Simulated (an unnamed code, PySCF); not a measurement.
Constitutional and geometric isomers with formula C4H8. Isolated molecules, 0 K electronic values unless said otherwise. One relaxed conformer stands for each flexible species; it need not be the lowest. Strings in code marks are SMILES.

Quantity: electronic energy of isomers of C4H8 relative to `C=C(C)C`, in kJ/mol.

Level 1: PBE-D3(BJ)/def2-TZVP // CAM-B3LYP-D3(BJ)/def2-TZVP (PySCF)
Level 2: TPSSh-D3(BJ)/def2-TZVP // CAM-B3LYP-D3(BJ)/def2-TZVP (PySCF)
Level 3: frozen-core MP2/cc-pVTZ // CAM-B3LYP-D3(BJ)/def2-TZVP (unnamed code)
Level 4: HF/cc-pVTZ // CAM-B3LYP-D3(BJ)/def2-TZVP (unnamed code)

```json
[
 {"species": "`C=CCC` (C–C–C–C torsion 120°)", "level 2": "15.51", "level 3": "16.35", "level 4": "11.84"},
 {"species": "`C1CCC1`", "level 2": "32.05", "level 3": "30.63", "level 4": "48.3"},
 {"species": "`C/C=C\\C`", "level 2": "6.56", "level 3": "10.26", "level 4": "8.69"},
 {"species": "`C/C=C/C`", "level 2": "2.66", "level 3": "5.65", "level 4": "1.90"},
 {"species": "`CC1CC1`", "level 2": "29.70", "level 3": "28.57", "level 4": "46.0"}
]
```

Problem. What does level 1 give for each, and how far do the other levels lie from it on average?

Solution. 
- `C=CCC` (C–C–C–C torsion 120°): 17.19
- `C1CCC1`: 32.64
- `C/C=C\C`: 6.85
- `C/C=C/C`: 2.90
- `CC1CC1`: 30.78
Mean absolute difference from level 1, which has limits of its own, over these rows (drawn at random from the members that have all these levels): level 2 0.78 kJ/mol, level 3 2.24 kJ/mol, level 4 7.80 kJ/mol.
